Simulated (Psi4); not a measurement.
**B3LYP/6-31G(d) (spherical functions) run of C3H8O (1-propanol)**

What is the vertical ionisation energy of C3H8O (1-propanol) at B3LYP/6-31G* (spherical functions)? 

The results are computed with Psi4 1.11.

2 further runs of the same task are left out: 2 set aside as unsound or not needed.

## (1) The structure to begin with

C3H8O has 12 atoms, charge 0, and is taken as a singlet. SMILES: `CCCO`. The shape is that of a PBE0-D4/def2-TZVP optimisation. This is one conformer, not always the lowest.

Bond lengths: C1–C2 1.519 Å, C2–C3 1.516 Å, C3–O4 1.412 Å, C1–H5 1.094 Å, C1–H6 1.092 Å, C1–H7 1.093 Å, C2–H8 1.097 Å, C2–H9 1.094 Å, C3–H10 1.101 Å, C3–H11 1.094 Å, O4–H12 0.961 Å. Some angles: C1–C2–C3 112.3°, C2–C3–O4 113.3°, C1–C2–H8 109.7°, C1–C2–H9 110.5°, C3–C2–H8 109.0°, C3–C2–H9 108.6°, C2–C1–H5 111.3°, C2–C1–H6 111.4°, C2–C1–H7 111.1°, C2–C3–H10 109.8°.

## (2) Energy and forces at B3LYP/6-31G(d) (spherical functions)

Contents of calc.in:

```
memory 1600 mb

molecule {
  0 1
  C     -0.969100     1.139200    -0.250500
  C     -0.161900     0.113800     0.526800
  C      0.802100    -0.651000    -0.358500
  O      1.602700    -1.571400     0.351900
  H     -1.556100     0.666100    -1.042600
  H     -1.662800     1.676100     0.399200
  H     -0.316500     1.879500    -0.721400
  H     -0.839700    -0.597900     1.015100
  H      0.408200     0.599300     1.325000
  H      0.247500    -1.152600    -1.166000
  H      1.500700     0.042600    -0.835000
  H      1.022000    -2.198800     0.790000
  symmetry c1
  no_reorient
  no_com
}

set globals {
  basis                6-31G*
  reference            rks
  puream               true
  e_convergence        1e-09
  d_convergence        1e-08
  scf_type             pk
  dft_radial_points    99
  dft_spherical_points 590
}

e_tot, wfn = gradient("b3lyp", return_wfn=True)
oeprop(wfn, "QUADRUPOLE", "WIBERG_LOWDIN_INDICES", "MULLIKEN_CHARGES", title="B3LYP")
print_variables()
```

Launch:

```sh
psi4 calc.in calc.out -n 1
```

calc.out, cut to the lines that bear on the results:

```text
[...]
  Running in c1 symmetry.
[...]
  Nuclear repulsion =  130.787040559122971
[...]
  Multiplicity = 1
[...]
  Nalpha       = 17
  Nbeta        = 17
[...]
    Number of basis functions: 72
[...]
   @RKS iter   1:  -194.00397661824340   -2.70834e-01   1.14340e-02 ADIIS/DIIS
[...]
   @RKS iter  11:  -194.34421503610139   -7.95808e-12   5.21142e-09 DIIS
[...]
    Orbital Energies [Eh]
    ---------------------
    Doubly Occupied:
       1A    -19.129386     2A    -10.216080     3A    -10.173004
       4A    -10.168968     5A     -1.013729     6A     -0.779876
       7A     -0.671591     8A     -0.597507     9A     -0.503745
      10A     -0.463348    11A     -0.421448    12A     -0.413396
      13A     -0.385004    14A     -0.353607    15A     -0.342122
      16A     -0.314755    17A     -0.260311
[...]
  @RKS Final Energy:  -194.34421503610139
   => Energetics <=
    Nuclear Repulsion Energy =            130.7870405591229712
    One-Electron Energy =                -521.6083399295462186
    Two-Electron Energy =                 219.0753608142181292
    DFT Exchange-Correlation Energy =     -22.5982764798962386
    Empirical Dispersion Energy =           0.0000000000000000
    VV10 Nonlocal Energy =                  0.0000000000000000
    Total Energy =                       -194.3442150361013887
[...]
  -Total Gradient:
     Atom            X                  Y                   Z
    ------   -----------------  -----------------  -----------------
       1        0.002820903126    -0.003266161075     0.001554135962
       2        0.000544617825    -0.000130891250    -0.004129095004
       3       -0.000651460341     0.001096633561     0.004000766833
       4       -0.010830427173    -0.001478584762     0.000348101442
       5        0.001433454035     0.000811373321     0.001856707497
       6        0.001719782700    -0.001416041404    -0.001297216233
       7       -0.001177307178    -0.001760239725     0.001114018164
       8        0.001433693859     0.001444090226    -0.001309199292
       9       -0.001003813409    -0.000731657211    -0.001679982739
      10        0.001277133679     0.000621019207     0.002289082732
      11       -0.001386474505    -0.000721049100     0.000871259460
      12        0.005818585685     0.005533646533    -0.003620018282
[...]
 Multipole Moments:
 ------------------------------------------------------------------------------------
     Multipole            Electronic (a.u.)      Nuclear  (a.u.)        Total (a.u.)
 ------------------------------------------------------------------------------------
 L = 1.  Multiply by 2.5417464519 to convert [e a0] to [Debye]
 Dipole X            :        -18.8973921           18.2386917           -0.6587004
 Dipole Y            :         15.2124291          -15.2026577            0.0097714
 Dipole Z            :         -3.8979366            3.9425356            0.0445990
 Magnitude           :                                                    0.6602809
 L = 2.  Multiply by 1.3450342976 to convert [e a0^2] to [Debye ang]
 Quadrupole XX       :       -164.8127997          141.8343054          -22.9784943
 Quadrupole XY       :        131.3969687         -129.1140734            2.2828953
[...]
  Mulliken Charges: (a.u.)
   Center  Symbol    Alpha    Beta     Spin     Total
       1     C     3.22481  3.22481  0.00000 -0.44963
       2     C     3.13566  3.13566  0.00000 -0.27132
       3     C     3.00102  3.00102  0.00000 -0.00204
       4     O     4.31418  4.31418  0.00000 -0.62837
       5     H     0.42807  0.42807  0.00000  0.14385
       6     H     0.42564  0.42564  0.00000  0.14871
       7     H     0.42653  0.42653  0.00000  0.14695
       8     H     0.43967  0.43967  0.00000  0.12065
       9     H     0.42651  0.42651  0.00000  0.14698
      10     H     0.44400  0.44400  0.00000  0.11200
      11     H     0.42991  0.42991  0.00000  0.14018
[...]
```

It took 14 s on 1 thread of AMD EPYC 9R45 (Zen 5), shared host; peak memory 0.92 GiB.

## (3) The doublet cation

Contents of c3h8o.xyz:

```xyz
12
C3H8O
C     -0.969100     1.139200    -0.250500
C     -0.161900     0.113800     0.526800
C      0.802100    -0.651000    -0.358500
O      1.602700    -1.571400     0.351900
H     -1.556100     0.666100    -1.042600
H     -1.662800     1.676100     0.399200
H     -0.316500     1.879500    -0.721400
H     -0.839700    -0.597900     1.015100
H      0.408200     0.599300     1.325000
H      0.247500    -1.152600    -1.166000
H      1.500700     0.042600    -0.835000
H      1.022000    -2.198800     0.790000
```

Contents of run.py:

```python
import psi4

psi4.set_memory('1600 MB')
psi4.set_num_threads(1)
psi4.core.set_output_file('c3h8o.out', False)

with open('c3h8o.xyz') as f:
    atoms = ''.join(f.readlines()[2:])
m = psi4.geometry('1 2\n' + atoms + 'symmetry c1\nno_reorient\nno_com')

psi4.set_options({
    'basis': '6-31G*',
    'reference': 'uks',
    'puream': True,
    'e_convergence': 1e-09,
    'd_convergence': 1e-08,
    'scf_type': 'pk',
    'dft_radial_points': 99,
    'dft_spherical_points': 590,
    'maxiter': 200,
})

energy_value, wavefunction = psi4.gradient('b3lyp', return_wfn=True)
print('gradient / Eh bohr^-1')
print(energy_value.np.round(6))
print(f'energy = {wavefunction.energy():.10f} Eh')
```

Launch:

```sh
python run.py
```

c3h8o.out, cut to the lines that bear on the results:

```text
[...]
  Running in c1 symmetry.
[...]
  Nuclear repulsion =  130.787040559122971
[...]
  Multiplicity = 2
[...]
  Nalpha       = 17
  Nbeta        = 16
[...]
    Number of basis functions: 72
[...]
   @UKS iter   1:  -193.75316649238692   -2.00239e-02   8.85506e-03 ADIIS/DIIS
[...]
   @UKS iter  18:  -193.97616232138364   -1.30740e-12   3.65061e-09 DIIS
[...]
   @S^2 Observed:                7.534515161E-01
[...]
  @UKS Final Energy:  -193.97616232138364
   => Energetics <=
    Nuclear Repulsion Energy =            130.7870405591229712
    One-Electron Energy =                -512.6046188676145903
    Two-Electron Energy =                 210.1248151266109403
    DFT Exchange-Correlation Energy =     -22.2833991395029187
    Empirical Dispersion Energy =           0.0000000000000000
    VV10 Nonlocal Energy =                  0.0000000000000000
    Total Energy =                       -193.9761623213836401
[...]
  -Total Gradient:
     Atom            X                  Y                   Z
    ------   -----------------  -----------------  -----------------
       1       -0.011544409581     0.004778532240     0.024789273218
       2        0.041760260933    -0.009300898561    -0.042203676296
       3       -0.055843239948    -0.000799540596     0.024554339295
       4        0.006736811498    -0.030273660961     0.019185344467
       5        0.003776828758    -0.001135515871    -0.000189098452
       6        0.001786632756     0.000987672748    -0.009917081438
       7        0.000324223955    -0.002495466725    -0.000445593215
       8        0.000923869427     0.000391500522    -0.000161879557
       9       -0.007404975341     0.001765486105     0.001359944247
      10        0.009527027478     0.009573926678    -0.003051644860
      11       -0.002493005189     0.003253585455    -0.000274210928
      12        0.012448544395     0.023256660751    -0.013647238966
[...]
```

Standard output:

```text
gradient / Eh bohr^-1
[[-0.011544  0.004779  0.024789]
 [ 0.04176  -0.009301 -0.042204]
 [-0.055843 -0.0008    0.024554]
 [ 0.006737 -0.030274  0.019185]
 [ 0.003777 -0.001136 -0.000189]
 [ 0.001787  0.000988 -0.009917]
 [ 0.000324 -0.002495 -0.000446]
 [ 0.000924  0.000392 -0.000162]
 [-0.007405  0.001765  0.00136 ]
 [ 0.009527  0.009574 -0.003052]
 [-0.002493  0.003254 -0.000274]
 [ 0.012449  0.023257 -0.013647]]
energy = -193.9761623214 Eh
```

Run time: 31 s. Hardware: 1 thread of AMD EPYC 9R45 (Zen 5), shared host; peak memory 0.92 GiB.

## (4) Summary of results

At B3LYP/6-31G* (spherical functions):

```
                                          quantity          value
                       singlet C3H8O: total energy  -194.34422 Eh
                      singlet C3H8O: dipole moment         1.68 D
                        singlet C3H8O: HOMO energy       -7.08 eV
                        singlet C3H8O: LUMO energy        2.19 eV
                      singlet C3H8O: HOMO–LUMO gap        9.28 eV
           singlet C3H8O: largest force on an atom     0.562 eV/Å
                      doublet cation: total energy  -193.97616 Eh
doublet cation: HOMO energy (highest over α and β)      -14.86 eV
 doublet cation: LUMO energy (lowest over α and β)      -12.82 eV
                              doublet cation: ⟨S²⟩          0.753
          doublet cation: largest force on an atom     3.137 eV/Å
vertical ionisation energy (to the doublet cation)      10.015 eV
```

**Reading.** Removing an electron at fixed nuclei costs 10.02 eV (231 kcal/mol). The largest force (singlet C3H8O) is 0.56 eV/Å: the shape isn't a stationary point for this species at this level. −ε(HOMO) before ionisation, 7.08 eV, is 2.93 eV below this ionisation energy.
